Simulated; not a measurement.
## Si (R-3, No. 148; start mp-571520; another form than the element's usual one): properties by level of theory

```csv
level (code),lattice parameter a (Å),lattice parameter c (Å)
LDA,9.318,5.576
PBE,9.444,5.663
PBEsol,9.365,[?]
PBE-D3(BJ),9.340,5.576
PBE-D4,9.345,5.580
```

Task: Complete the blanks.

Result: 
- PBEsol, lattice parameter c (Å): 5.603

Caveats: the relaxation could not lower the start's symmetry, so the cell can be a saddle point above a distorted one (LDA, PBE, PBEsol, PBE-D3(BJ), PBE-D4). With a dispersion correction added to PBE, an interatomic distance lies near a switch of the dispersion term, which can move the cell. The program's density-functional and Hartree–Fock values are scalar-relativistic unless marked +SOC, with PAW data made under PBE.

Computed values are for the static lattice.

A start named mp-… is a Materials Project structure, which can be a computed phase never made.
